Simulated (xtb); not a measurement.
xtb input:

```bash
xtb mol.xyz --gfn 1 --opt tight --chrg 0 --uhf 0
```
mol.xyz:
```
5

C      0.00000000     0.00000000     0.00000000
F      0.76292155     0.76566412     0.76815773
F     -0.78426309    -0.74930884     0.76277441
F     -0.74667016     0.76533291    -0.78428715
F      0.76801170    -0.78168819    -0.74664498
```

Problem. What final total energy does it print?

Solution. -22.69411 Eh (GFN1-xTB).
